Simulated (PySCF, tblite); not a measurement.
# C₄H₁₀O₂, a complex of two parts: infrared bands, interaction energy, NMR shifts and K edges, part 3 of 4

tblite 0.8.0 and PySCF 2.14.0. Atoms count from 0, parts from 1. Earlier steps stand in the parts before.

## 7. Counterpoise and decomposition: TPSS-D3(BJ)/def2-SVPD

Job settings and geometry (Å):

```
{"job": {"kind": "inter", "xc": "TPSS", "basis": "def2-SVPD", "disp": "d3bj"}, "charge": 0, "multiplicity": 1, "parts": [{"atoms": "0-2", "charge": 0, "multiplicity": 1}, {"atoms": "3-15", "charge": 0, "multiplicity": 1}]}
O      1.232737     0.690475     0.451992
H      0.320204     0.636413     0.163937
H      1.495953    -0.212916     0.684947
C      3.933716    -0.890899     2.115195
C      4.275867    -1.271929     0.663348
C      3.138613    -2.228038     0.265203
O      2.076173    -1.963317     1.160798
C      2.687280    -1.735913     2.415861
H      3.692099     0.168476     2.183853
H      4.741259    -1.113694     2.808971
H      4.273572    -0.391570     0.024283
H      5.244992    -1.759120     0.580915
H      3.457015    -3.274027     0.374019
H      2.769103    -2.071410    -0.747996
H      2.969527    -2.697574     2.867393
H      1.962596    -1.235528     3.057576
```

Method: TPSS-D3(BJ)/def2-SVPD interaction energy, counterpoise and uncorrected, gas phase.

Standard output:

```text
part 1, own basis, geometry of the cluster
coarse grid: 10128 points
cycle   1  E = -76.2874184269  dE =  3.372e-02  |g| = 6.993e-01  |ddm| = 1.391e+00
cycle   2  E = -75.9397235521  dE =  3.477e-01  |g| = 1.465e+00  |ddm| = 1.152e+00
cycle   3  E = -76.3808015296  dE = -4.411e-01  |g| = 4.468e-02  |ddm| = 8.053e-01
cycle   4  E = -76.3812738912  dE = -4.724e-04  |g| = 8.958e-03  |ddm| = 3.346e-02
cycle   5  E = -76.3812878561  dE = -1.396e-05  |g| = 1.700e-03  |ddm| = 4.978e-03
cycle   6  E = -76.3812884239  dE = -5.679e-07  |g| = 2.130e-05  |ddm| = 1.276e-03
final grid: 21952 points
cycle   7  E = -76.3813019754  dE = -2.305e-09  |g| = 1.134e-04  |ddm| = 5.561e-04
cycle   8  E = -76.3813019692  dE =  6.268e-09  |g| = 2.148e-04  |ddm| = 1.799e-04
cycle   9  E = -76.3813019778  dE = -8.686e-09  |g| = 3.870e-06  |ddm| = 1.179e-04
cycle  10  E = -76.3813019778  dE = -2.544e-12  |g| = 3.003e-07  |ddm| = 2.115e-06
converged SCF energy = -76.3813019778

part 2, own basis, geometry of the cluster
coarse grid: 45680 points
cycle   1  E = -232.2520727601  dE =  3.661e-01  |g| = 6.136e-01  |ddm| = 5.452e+00
cycle   2  E = -232.0090799222  dE =  2.430e-01  |g| = 1.239e+00  |ddm| = 2.349e+00
cycle   3  E = -232.3300796795  dE = -3.210e-01  |g| = 1.516e-01  |ddm| = 1.750e+00
cycle   4  E = -232.3343344886  dE = -4.255e-03  |g| = 6.460e-02  |ddm| = 2.640e-01
cycle   5  E = -232.3353123877  dE = -9.779e-04  |g| = 1.447e-02  |ddm| = 1.078e-01
cycle   6  E = -232.3353596830  dE = -4.730e-05  |g| = 1.427e-03  |ddm| = 3.544e-02
cycle   7  E = -232.3353600696  dE = -3.866e-07  |g| = 6.435e-04  |ddm| = 3.652e-03
final grid: 99016 points
cycle   8  E = -232.3353948917  dE = -8.645e-08  |g| = 8.742e-04  |ddm| = 1.807e-02
cycle   9  E = -232.3353946278  dE =  2.638e-07  |g| = 1.350e-03  |ddm| = 3.294e-03
cycle  10  E = -232.3353950852  dE = -4.573e-07  |g| = 1.569e-04  |ddm| = 1.954e-03
cycle  11  E = -232.3353950898  dE = -4.591e-09  |g| = 1.029e-05  |ddm| = 1.470e-04
cycle  12  E = -232.3353950898  dE = -2.200e-11  |g| = 1.933e-06  |ddm| = 3.359e-05
converged SCF energy = -232.3353950898

part 1, own basis, relaxed alone
coarse grid: 10128 points
cycle   1  E = -76.2871187686  dE =  3.844e-02  |g| = 7.007e-01  |ddm| = 1.397e+00
cycle   2  E = -75.9439532426  dE =  3.432e-01  |g| = 1.459e+00  |ddm| = 1.149e+00
cycle   3  E = -76.3805869951  dE = -4.366e-01  |g| = 4.478e-02  |ddm| = 8.021e-01
cycle   4  E = -76.3810608334  dE = -4.738e-04  |g| = 8.849e-03  |ddm| = 3.344e-02
cycle   5  E = -76.3810744372  dE = -1.360e-05  |g| = 1.675e-03  |ddm| = 4.925e-03
cycle   6  E = -76.3810749870  dE = -5.498e-07  |g| = 2.197e-05  |ddm| = 1.255e-03
final grid: 21952 points
cycle   7  E = -76.3811127567  dE = -3.283e-09  |g| = 9.018e-05  |ddm| = 3.002e-04
cycle   8  E = -76.3811127529  dE =  3.817e-09  |g| = 1.682e-04  |ddm| = 1.407e-04
cycle   9  E = -76.3811127582  dE = -5.302e-09  |g| = 2.635e-06  |ddm| = 9.259e-05
cycle  10  E = -76.3811127582  dE = -1.421e-12  |g| = 3.932e-07  |ddm| = 1.670e-06
converged SCF energy = -76.3811127582

part 2, own basis, relaxed alone
coarse grid: 45680 points
cycle   1  E = -232.2522663245  dE =  3.721e-01  |g| = 6.126e-01  |ddm| = 5.399e+00
cycle   2  E = -232.0158955849  dE =  2.364e-01  |g| = 1.227e+00  |ddm| = 2.311e+00
cycle   3  E = -232.3300696143  dE = -3.142e-01  |g| = 1.494e-01  |ddm| = 1.731e+00
cycle   4  E = -232.3341879608  dE = -4.118e-03  |g| = 6.372e-02  |ddm| = 2.606e-01
cycle   5  E = -232.3351399681  dE = -9.520e-04  |g| = 1.436e-02  |ddm| = 1.062e-01
cycle   6  E = -232.3351866142  dE = -4.665e-05  |g| = 1.397e-03  |ddm| = 3.473e-02
cycle   7  E = -232.3351869831  dE = -3.689e-07  |g| = 6.349e-04  |ddm| = 3.539e-03
final grid: 99016 points
cycle   8  E = -232.3352614057  dE = -1.008e-07  |g| = 8.346e-04  |ddm| = 1.425e-02
cycle   9  E = -232.3352611825  dE =  2.232e-07  |g| = 1.252e-03  |ddm| = 3.066e-03
cycle  10  E = -232.3352615837  dE = -4.012e-07  |g| = 1.130e-04  |ddm| = 1.855e-03
cycle  11  E = -232.3352615860  dE = -2.346e-09  |g| = 8.394e-06  |ddm| = 1.085e-04
cycle  12  E = -232.3352615860  dE = -1.359e-11  |g| = 2.639e-06  |ddm| = 2.605e-05
converged SCF energy = -232.3352615860

cluster
final grid: 120968 points
cycle   1  E = -308.7256598023  dE = -8.581e-03  |g| = 3.174e-02  |ddm| = 2.137e+00
cycle   2  E = -308.7256564774  dE =  3.325e-06  |g| = 3.279e-02  |ddm| = 1.598e-01
cycle   3  E = -308.7258893818  dE = -2.329e-04  |g| = 7.840e-03  |ddm| = 7.530e-02
cycle   4  E = -308.7259018315  dE = -1.245e-05  |g| = 2.062e-03  |ddm| = 1.282e-02
cycle   5  E = -308.7259026163  dE = -7.848e-07  |g| = 7.749e-04  |ddm| = 3.673e-03
cycle   6  E = -308.7259027332  dE = -1.170e-07  |g| = 2.287e-04  |ddm| = 1.089e-03
cycle   7  E = -308.7259027441  dE = -1.089e-08  |g| = 7.313e-05  |ddm| = 4.215e-04
cycle   8  E = -308.7259027451  dE = -1.021e-09  |g| = 1.412e-05  |ddm| = 7.857e-05
cycle   9  E = -308.7259027452  dE = -4.354e-11  |g| = 2.232e-06  |ddm| = 3.185e-05
converged SCF energy = -308.7259027452

part 1 in the basis of the cluster
final grid: 120968 points
cycle   1  E = -76.3822693777  dE = -9.712e-04  |g| = 9.873e-04  |ddm| = 1.140e+00
cycle   2  E = -76.3822694734  dE = -9.569e-08  |g| = 9.502e-04  |ddm| = 1.456e-02
cycle   3  E = -76.3822696013  dE = -1.279e-07  |g| = 4.716e-04  |ddm| = 9.856e-04
cycle   4  E = -76.3822696428  dE = -4.147e-08  |g| = 1.065e-05  |ddm| = 3.731e-04
cycle   5  E = -76.3822696428  dE = -2.242e-11  |g| = 1.703e-06  |ddm| = 1.457e-05
converged SCF energy = -76.3822696428

part 2 in the basis of the cluster
final grid: 120968 points
cycle   1  E = -232.3363369730  dE = -9.407e-04  |g| = 2.028e-03  |ddm| = 1.621e+00
cycle   2  E = -232.3363366888  dE =  2.842e-07  |g| = 2.430e-03  |ddm| = 1.605e-02
cycle   3  E = -232.3363377961  dE = -1.107e-06  |g| = 7.199e-04  |ddm| = 4.849e-03
cycle   4  E = -232.3363378777  dE = -8.161e-08  |g| = 2.968e-04  |ddm| = 1.109e-03
cycle   5  E = -232.3363378952  dE = -1.755e-08  |g| = 7.226e-05  |ddm| = 4.696e-04
cycle   6  E = -232.3363378966  dE = -1.388e-09  |g| = 5.293e-06  |ddm| = 1.382e-04
cycle   7  E = -232.3363378966  dE = -5.627e-12  |g| = 2.479e-06  |ddm| = 1.588e-05
converged SCF energy = -232.3363378966

Interaction energy (kcal/mol)
  counterpoise       -6.310
  uncorrected        -7.511
  dispersion part    -1.733
  deformation        -0.207
  binding            -6.518

Decomposition of the uncorrected value (kcal/mol)
  electrostatic      -9.876
  Pauli               9.635
  orbital            -5.537
  dispersion         -1.733

Charge of each part in the cluster: -0.029 0.029
```

It took 62 s on 1 thread of Intel Xeon 6975P-C, shared host; peak memory 0.68 GiB.

Counterpoise interaction energy: -6.31 kcal/mol.

## 8. Interaction energy: PBE/def2-SVPD

The job, as its differences from that of step 7:

```diff
@@ -1,2 +1,2 @@
-{"job": {"kind": "inter", "xc": "TPSS", "basis": "def2-SVPD", "disp": "d3bj"}, "charge": 0, "multiplicity": 1, "parts": [{"atoms": "0-2", "charge": 0, "multiplicity": 1}, {"atoms": "3-15", "charge": 0, "multiplicity": 1}]}
+{"job": {"kind": "inter", "xc": "PBE", "basis": "def2-SVPD", "scf": {"level_shift": 0.3}}, "charge": 0, "multiplicity": 1, "parts": [{"atoms": "0-2", "charge": 0, "multiplicity": 1}, {"atoms": "3-15", "charge": 0, "multiplicity": 1}]}
 O      1.232737     0.690475     0.451992
```

Method: PBE/def2-SVPD interaction energy, counterpoise and uncorrected, gas phase.

Standard output:

```text
part 1, own basis, geometry of the cluster
final grid: 21952 points
cycle   1  E = -76.2193448264  dE =  2.031e-02  |g| = 6.114e-01  |ddm| = 1.367e+00
cycle   2  E = -76.2118408525  dE =  7.504e-03  |g| = 6.979e-01  |ddm| = 7.436e-01
cycle   3  E = -76.2891492972  dE = -7.731e-02  |g| = 1.826e-01  |ddm| = 2.784e-01
cycle   4  E = -76.2953240461  dE = -6.175e-03  |g| = 4.183e-02  |ddm| = 8.037e-02
cycle   5  E = -76.2957287345  dE = -4.047e-04  |g| = 7.217e-03  |ddm| = 2.262e-02
cycle   6  E = -76.2957474148  dE = -1.868e-05  |g| = 2.877e-03  |ddm| = 5.354e-03
cycle   7  E = -76.2957502850  dE = -2.870e-06  |g| = 1.205e-03  |ddm| = 2.581e-03
cycle   8  E = -76.2957507881  dE = -5.031e-07  |g| = 5.066e-04  |ddm| = 1.356e-03
cycle   9  E = -76.2957508803  dE = -9.221e-08  |g| = 2.173e-04  |ddm| = 6.890e-04
cycle  10  E = -76.2957508978  dE = -1.750e-08  |g| = 1.003e-04  |ddm| = 3.417e-04
cycle  11  E = -76.2957509015  dE = -3.694e-09  |g| = 4.522e-05  |ddm| = 1.645e-04
cycle  12  E = -76.2957509022  dE = -7.764e-10  |g| = 2.031e-05  |ddm| = 7.895e-05
level shift removed, Fock matrix diagonalised once more
converged SCF energy = -76.2957509022

part 2, own basis, geometry of the cluster
final grid: 99016 points
cycle   1  E = -231.9163363360  dE =  3.908e-01  |g| = 6.105e-01  |ddm| = 5.280e+00
cycle   2  E = -231.8992409695  dE =  1.710e-02  |g| = 7.502e-01  |ddm| = 1.393e+00
cycle   3  E = -231.9883725812  dE = -8.913e-02  |g| = 2.010e-01  |ddm| = 5.329e-01
cycle   4  E = -231.9959417747  dE = -7.569e-03  |g| = 5.011e-02  |ddm| = 2.090e-01
cycle   5  E = -231.9964851634  dE = -5.434e-04  |g| = 8.066e-03  |ddm| = 6.871e-02
cycle   6  E = -231.9965078317  dE = -2.267e-05  |g| = 1.971e-03  |ddm| = 1.667e-02
cycle   7  E = -231.9965097674  dE = -1.936e-06  |g| = 7.077e-04  |ddm| = 8.988e-03
cycle   8  E = -231.9965100863  dE = -3.190e-07  |g| = 3.034e-04  |ddm| = 3.892e-03
cycle   9  E = -231.9965101541  dE = -6.771e-08  |g| = 1.418e-04  |ddm| = 2.014e-03
cycle  10  E = -231.9965101696  dE = -1.550e-08  |g| = 6.551e-05  |ddm| = 1.085e-03
cycle  11  E = -231.9965101732  dE = -3.627e-09  |g| = 3.407e-05  |ddm| = 5.376e-04
cycle  12  E = -231.9965101741  dE = -9.451e-10  |g| = 1.763e-05  |ddm| = 2.804e-04
level shift removed, Fock matrix diagonalised once more
converged SCF energy = -231.9965101741

part 1, own basis, relaxed alone
final grid: 21952 points
cycle   1  E = -76.2194562967  dE =  2.456e-02  |g| = 6.114e-01  |ddm| = 1.373e+00
cycle   2  E = -76.2126697806  dE =  6.787e-03  |g| = 6.945e-01  |ddm| = 7.402e-01
cycle   3  E = -76.2891193067  dE = -7.645e-02  |g| = 1.806e-01  |ddm| = 2.773e-01
cycle   4  E = -76.2951498229  dE = -6.031e-03  |g| = 4.097e-02  |ddm| = 7.941e-02
cycle   5  E = -76.2955383137  dE = -3.885e-04  |g| = 6.978e-03  |ddm| = 2.219e-02
cycle   6  E = -76.2955560293  dE = -1.772e-05  |g| = 2.781e-03  |ddm| = 5.283e-03
cycle   7  E = -76.2955587438  dE = -2.715e-06  |g| = 1.167e-03  |ddm| = 2.556e-03
cycle   8  E = -76.2955592192  dE = -4.753e-07  |g| = 4.942e-04  |ddm| = 1.344e-03
cycle   9  E = -76.2955593062  dE = -8.704e-08  |g| = 2.231e-04  |ddm| = 6.822e-04
cycle  10  E = -76.2955593238  dE = -1.762e-08  |g| = 1.000e-04  |ddm| = 3.337e-04
cycle  11  E = -76.2955593274  dE = -3.633e-09  |g| = 4.451e-05  |ddm| = 1.614e-04
cycle  12  E = -76.2955593282  dE = -7.535e-10  |g| = 2.004e-05  |ddm| = 7.786e-05
level shift removed, Fock matrix diagonalised once more
converged SCF energy = -76.2955593282

part 2, own basis, relaxed alone
final grid: 99016 points
cycle   1  E = -231.9172373282  dE =  3.962e-01  |g| = 6.073e-01  |ddm| = 5.244e+00
cycle   2  E = -231.9017098873  dE =  1.553e-02  |g| = 7.414e-01  |ddm| = 1.384e+00
cycle   3  E = -231.9886665173  dE = -8.696e-02  |g| = 1.970e-01  |ddm| = 5.264e-01
cycle   4  E = -231.9959351752  dE = -7.269e-03  |g| = 4.892e-02  |ddm| = 2.071e-01
cycle   5  E = -231.9964529838  dE = -5.178e-04  |g| = 7.814e-03  |ddm| = 6.838e-02
cycle   6  E = -231.9964743741  dE = -2.139e-05  |g| = 1.956e-03  |ddm| = 1.654e-02
cycle   7  E = -231.9964762383  dE = -1.864e-06  |g| = 6.973e-04  |ddm| = 8.868e-03
cycle   8  E = -231.9964765451  dE = -3.068e-07  |g| = 2.977e-04  |ddm| = 3.895e-03
cycle   9  E = -231.9964766101  dE = -6.498e-08  |g| = 1.376e-04  |ddm| = 2.014e-03
cycle  10  E = -231.9964766248  dE = -1.472e-08  |g| = 6.350e-05  |ddm| = 1.084e-03
cycle  11  E = -231.9964766282  dE = -3.423e-09  |g| = 3.286e-05  |ddm| = 5.352e-04
cycle  12  E = -231.9964766291  dE = -8.833e-10  |g| = 1.688e-05  |ddm| = 2.784e-04
level shift removed, Fock matrix diagonalised once more
converged SCF energy = -231.9964766291

cluster
final grid: 120968 points
cycle   1  E = -308.3020279259  dE = -8.297e-03  |g| = 3.610e-02  |ddm| = 1.710e+00
cycle   2  E = -308.3027574286  dE = -7.295e-04  |g| = 1.571e-02  |ddm| = 4.370e-01
cycle   3  E = -308.3028619704  dE = -1.045e-04  |g| = 1.064e-02  |ddm| = 1.177e-01
cycle   4  E = -308.3028914246  dE = -2.945e-05  |g| = 3.033e-03  |ddm| = 2.970e-02
cycle   5  E = -308.3028956486  dE = -4.224e-06  |g| = 9.134e-04  |ddm| = 1.196e-02
cycle   6  E = -308.3028962653  dE = -6.167e-07  |g| = 5.033e-04  |ddm| = 4.466e-03
cycle   7  E = -308.3028964242  dE = -1.589e-07  |g| = 2.096e-04  |ddm| = 2.048e-03
cycle   8  E = -308.3028964603  dE = -3.611e-08  |g| = 1.079e-04  |ddm| = 9.579e-04
cycle   9  E = -308.3028964700  dE = -9.755e-09  |g| = 4.570e-05  |ddm| = 5.308e-04
cycle  10  E = -308.3028964725  dE = -2.506e-09  |g| = 2.384e-05  |ddm| = 2.771e-04
cycle  11  E = -308.3028964732  dE = -7.083e-10  |g| = 1.356e-05  |ddm| = 1.559e-04
level shift removed, Fock matrix diagonalised once more
converged SCF energy = -308.3028964732

part 1 in the basis of the cluster
final grid: 120968 points
cycle   1  E = -76.2967358822  dE = -9.889e-04  |g| = 8.511e-03  |ddm| = 8.951e-01
cycle   2  E = -76.2967662080  dE = -3.033e-05  |g| = 1.920e-03  |ddm| = 1.952e-01
cycle   3  E = -76.2967684029  dE = -2.195e-06  |g| = 5.601e-04  |ddm| = 4.479e-02
cycle   4  E = -76.2967686388  dE = -2.360e-07  |g| = 2.336e-04  |ddm| = 1.132e-02
cycle   5  E = -76.2967686744  dE = -3.559e-08  |g| = 8.208e-05  |ddm| = 3.298e-03
cycle   6  E = -76.2967686801  dE = -5.664e-09  |g| = 3.372e-05  |ddm| = 1.070e-03
cycle   7  E = -76.2967686811  dE = -1.043e-09  |g| = 1.388e-05  |ddm| = 3.908e-04
cycle   8  E = -76.2967686813  dE = -1.997e-10  |g| = 6.096e-06  |ddm| = 1.542e-04
level shift removed, Fock matrix diagonalised once more
converged SCF energy = -76.2967686813

part 2 in the basis of the cluster
final grid: 120968 points
cycle   1  E = -231.9975091141  dE = -9.969e-04  |g| = 9.568e-03  |ddm| = 1.312e+00
cycle   2  E = -231.9975515002  dE = -4.239e-05  |g| = 2.470e-03  |ddm| = 3.411e-01
cycle   3  E = -231.9975546090  dE = -3.109e-06  |g| = 1.551e-03  |ddm| = 8.846e-02
cycle   4  E = -231.9975553304  dE = -7.214e-07  |g| = 3.298e-04  |ddm| = 2.279e-02
cycle   5  E = -231.9975553892  dE = -5.875e-08  |g| = 2.324e-04  |ddm| = 6.953e-03
cycle   6  E = -231.9975554079  dE = -1.878e-08  |g| = 6.327e-05  |ddm| = 2.379e-03
cycle   7  E = -231.9975554108  dE = -2.835e-09  |g| = 2.329e-05  |ddm| = 9.310e-04
cycle   8  E = -231.9975554114  dE = -6.027e-10  |g| = 1.233e-05  |ddm| = 3.850e-04
level shift removed, Fock matrix diagonalised once more
converged SCF energy = -231.9975554114

Interaction energy (kcal/mol)
  counterpoise       -5.379
  uncorrected        -6.675
  dispersion part     0.000
  deformation        -0.141
  binding            -5.521

Decomposition of the uncorrected value (kcal/mol)
  electrostatic     -10.065
  Pauli               9.141
  orbital            -5.751
  dispersion          0.000

Charge of each part in the cluster: -0.029 0.029
```

Wall time 49 s (1 thread of Intel Xeon 6975P-C, shared host); peak memory 0.67 GiB.

In short: -5.38 kcal/mol with counterpoise, basis-set superposition error 1.30.

(Part 3 of 4 ends here.)
